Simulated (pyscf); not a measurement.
# Multi-bond step: PH₃ + H₂P–GaH₂ → H₂P–GaH–PH₂ + hydrogen (H₂)

Gas phase, singlet surface, charge 0. Bonds broken: P1–H3, P1–H8, Ga2–H6. Bonds formed: P1–Ga2, P1–H6, H3–H8. Single points on ωB97X-D3(BJ)/def2-SVP structures (PySCF, gas phase).

Transition state (Å):

```xyz
10

P     -2.2559    -1.1267     0.2149
Ga    -0.5876     0.2741     1.2409
H     -2.1746    -2.3671    -0.9167
H     -2.5329    -0.2594    -0.8726
H      0.0130    -0.4074     2.5114
H     -2.1618     0.7384     1.3609
P      0.7002     1.3269    -0.3696
H     -1.4078    -1.9630    -0.9768
H     -0.3080     2.2581    -0.7522
H      1.3331     2.2233     0.5397
```

One imaginary mode, 797i cm⁻¹; descent along it reached the two sides named, in the forms told below.

| bond | change | reactant side (Å) | saddle | product side |
|---|---|---|---|---|
| P1–H3 | breaks | 1.416 | 1.681 | 3.1 |
| P1–H8 | breaks | 1.414 | 1.685 | 3.5 |
| Ga2–H6 | breaks | 1.573 | 1.646 | 2.8 |
| P1–Ga2 | forms | 2.529 | 2.408 | 2.301 |
| P1–H6 | forms | 3.2 | 2.191 | 1.424 |
| H3–H8 | forms | 2.156 | 0.869 | 0.761 |

Electronic energies relative to the separated reactants (kJ/mol):

```tsv
level	barrier	reaction energy	reverse barrier
ωB97X-D3(BJ)/def2-TZVP	171.2	-42.7	213.9
PBE/def2-TZVP	152.2	-34.9	187.1
r²SCAN/def2-TZVP	160.6	-36.5	197.0
B3LYP-D3(BJ)/def2-TZVP	174.6	-31.7	206.3
PBE0-D3(BJ)/def2-TZVP	159.6	-35.8	195.4
M06-2X/def2-TZVP	172.0	-37.3	209.3
ωB97M-D3(BJ)/def2-TZVP	180.9	-24.4	205.3
HF/def2-TZVP	258.3	-2.5	260.8
```

With ωB97M-D3(BJ)/def2-TZVP energies and thermal terms (ideal gas, 1 atm, RRHO with modes under 100 cm⁻¹ raised to 100, one conformer, R ln 2 for chiral ones without a mode under 150 cm⁻¹), in kJ/mol:

```json
[
 {"T (K)": "298", "ΔH‡": "178.5", "ΔG‡": "221.9", "ΔH": "-28.0", "ΔG": "-19.1"},
 {"T (K)": "600", "ΔH‡": "181.1", "ΔG‡": "265.0", "ΔH": "-22.2", "ΔG": "-12.5"},
 {"T (K)": "900", "ΔH‡": "184.5", "ΔG‡": "306.2", "ΔH": "-18.4", "ΔG": "-8.6"},
 {"T (K)": "1200", "ΔH‡": "187.7", "ΔG‡": "346.3", "ΔH": "-16.1", "ΔG": "-5.7"}
]
```

On the reactant side the descent ends in an adduct with a Ga–P contact, 69.3 kJ/mol under the separated species and 240.5 kJ/mol under the saddle at ωB97X-D3(BJ)/def2-TZVP. What is counted as formed (Ga–P) is already present as a longer contact in the reactant adduct; forming that adduct is a step of its own. This saddle turned up in a search for another step; its sides and bond changes are read from the two ends of the descent. One saddle was located; it need not be the lowest between these sides. Elements up to Kr have no core potential and no relativistic terms here.
